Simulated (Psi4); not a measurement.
# O2 (oxygen): UBP86/def2-TZVP (sweep point 8)

Aim: the vertical electron affinity of O2 (oxygen) at UBP86/def2-TZVP (sweep point 8), from 2 runs. 

Program for the calculation: Psi4 1.11.

4 further runs of the same task are left out: 4 set aside as unsound or not needed.

## (1) The system as given

The species is O2 (2 atoms), meant as a triplet with charge 0. SMILES: `O=O`. The coordinates come from a PBE0-D4/def2-TZVP relaxation.

Bond lengths: O1–O2 1.193 Å.

## (2) A single-point energy at UBP86/def2-TZVP (sweep point 8)

File job.dat:

```
memory 1.6 GB

molecule {
  0 3
  O      0.96290995    -0.31152135     0.49595862
  O     -0.96290995     0.31152135    -0.49595862
  units au
  symmetry c1
}

set reference uks
set puream true
set scf_type pk
set dft_radial_points 250
set dft_spherical_points 1202
set maxiter 100

e = energy('bp86/def2-TZVP')
print_variables()
```

Started as:

```bash
$ psi4 -n 1 job.dat job.out
```

job.out:

```text
[...]
  Running in c1 symmetry.
[...]
  Nuclear repulsion =   28.392993031497380
[...]
  Multiplicity = 3
[...]
  Nalpha       = 9
  Nbeta        = 7
[...]
    Number of basis functions: 62
[...]
   @UKS iter   1:  -150.37036857260023   -2.20455e-01   4.71269e-03 DIIS/ADIIS
[...]
   @UKS iter   6:  -150.39786842539706   -4.46617e-08   7.29348e-07 DIIS
[...]
   @S^2 Observed:                2.004184162E+00
[...]
    Orbital Energies [Eh]
    ---------------------
    Alpha Occupied:
       1A    -18.919898     2A    -18.919860     3A     -1.221838
       4A     -0.749259     5A     -0.504025     6A     -0.504025
       7A     -0.500436     8A     -0.246881     9A     -0.246881
    Alpha Virtual:
      10A      0.137243    11A      0.282195    12A      0.336480
      13A      0.336480    14A      0.374037    15A      0.397336
      16A      0.447256    17A      0.447256    18A      0.704900
      19A      1.134145    20A      1.134145    21A      1.227391
      22A      1.227391    23A      1.535968    24A      1.535968
      25A      1.760818    26A      2.008968    27A      2.008968
[...]
  @UKS Final Energy:  -150.39786842539706
   => Energetics <=
    Nuclear Repulsion Energy =             28.3929930314973795
    One-Electron Energy =                -262.5485206573601431
    Two-Electron Energy =                 100.8199887676764064
    DFT Exchange-Correlation Energy =     -17.0623295672107318
    Empirical Dispersion Energy =           0.0000000000000000
    VV10 Nonlocal Energy =                  0.0000000000000000
    Total Energy =                       -150.3978684253970641
[...]
 Multipole Moments:
 ------------------------------------------------------------------------------------
     Multipole            Electronic (a.u.)      Nuclear  (a.u.)        Total (a.u.)
 ------------------------------------------------------------------------------------
 L = 1.  Multiply by 2.5417464519 to convert [e a0] to [Debye]
 Dipole X            :          0.0000000            0.0000000            0.0000000
 Dipole Y            :         -0.0000000            0.0000000           -0.0000000
 Dipole Z            :          0.0000000            0.0000000            0.0000000
 Magnitude           :                                                    0.0000000
[...]
```

Wall time 15 s (1 thread of Intel Xeon at 2.70GHz, shared host); peak memory 1.2 GiB.

## (3) The doublet anion, same level

File job.dat:

```
memory 1600 MB

molecule {
  -1 2
  O      0.96290995    -0.31152135     0.49595862
  O     -0.96290995     0.31152135    -0.49595862
  units au
  symmetry c1
}

set globals {
  basis                def2-TZVP
  reference            uks
  puream               true
  scf_type             pk
  dft_radial_points    250
  dft_spherical_points 1202
  maxiter              100
}

energy('bp86')
```

Started as:

```bash
$ psi4 job.dat job.out -n 1
```

job.out:

```text
[...]
  Running in c1 symmetry.
[...]
  Nuclear repulsion =   28.392993031497380
[...]
  Multiplicity = 2
[...]
  Nalpha       = 9
  Nbeta        = 8
[...]
    Number of basis functions: 62
[...]
   @UKS iter   1:  -150.18299630433168   -3.30831e-02   1.12268e-02 ADIIS/DIIS
[...]
   @UKS iter   7:  -150.37677692214211   -3.79582e-08   6.94043e-07 DIIS
[...]
   @S^2 Observed:                7.519084849E-01
[...]
    Orbital Energies [Eh]
    ---------------------
    Alpha Occupied:
       1A    -18.470438     2A    -18.470397     3A     -0.799317
       4A     -0.335826     5A     -0.110082     6A     -0.101031
       7A     -0.072433     8A      0.148018     9A      0.188369
    Alpha Virtual:
      10A      0.467295    11A      0.585809    12A      0.627755
      13A      0.645008    14A      0.683429    15A      0.724008
      16A      0.725784    17A      0.742013    18A      0.993238
      19A      1.520947    20A      1.521009    21A      1.602529
      22A      1.629051    23A      1.923694    24A      1.923713
      25A      2.122802    26A      2.369113    27A      2.385395
[...]
  @UKS Final Energy:  -150.37677692214211
   => Energetics <=
    Nuclear Repulsion Energy =             28.3929930314973795
    One-Electron Energy =                -269.0276693389822071
    Two-Electron Energy =                 107.6874188356716218
    DFT Exchange-Correlation Energy =     -17.4295194503289004
    Empirical Dispersion Energy =           0.0000000000000000
    VV10 Nonlocal Energy =                  0.0000000000000000
    Total Energy =                       -150.3767769221421133
[...]
 Multipole Moments:
 ------------------------------------------------------------------------------------
     Multipole            Electronic (a.u.)      Nuclear  (a.u.)        Total (a.u.)
 ------------------------------------------------------------------------------------
 L = 1.  Multiply by 2.5417464519 to convert [e a0] to [Debye]
 Dipole X            :         -0.0000000            0.0000000           -0.0000000
 Dipole Y            :          0.0000000            0.0000000            0.0000000
 Dipole Z            :         -0.0000000            0.0000000           -0.0000000
 Magnitude           :                                                    0.0000000
[...]
```

Run time: 19 s. Hardware: 1 thread of Intel Xeon at 2.70GHz, shared host; peak memory 1.2 GiB.

## (4) Outcome

At UBP86/def2-TZVP (sweep point 8):

| quantity | value |
| --- | --- |
| triplet O2: total energy | -150.39787 Eh |
| triplet O2: dipole moment | 0.00 D |
| triplet O2: HOMO energy (highest over α and β) | -6.72 eV |
| triplet O2: LUMO energy (lowest over α and β) | -4.43 eV |
| triplet O2: ⟨S²⟩ | 2.004 |
| doublet anion: total energy | -150.37678 Eh |
| doublet anion: HOMO energy (highest over α and β) | 5.45 eV |
| doublet anion: LUMO energy (lowest over α and β) | 5.78 eV |
| doublet anion: ⟨S²⟩ | 0.752 |
| vertical electron affinity (to the doublet anion) | -0.574 eV |

In words: The anion lies 0.57 eV (13.2 kcal/mol) above the neutral: the electron isn't bound at this level, and such a value depends on the basis. Without diffuse functions anions come out too high. The HOMO (doublet anion) lies at positive energy, 5.45 eV, as semi-local functionals often give for anions; only total energies tell whether the electron is bound.
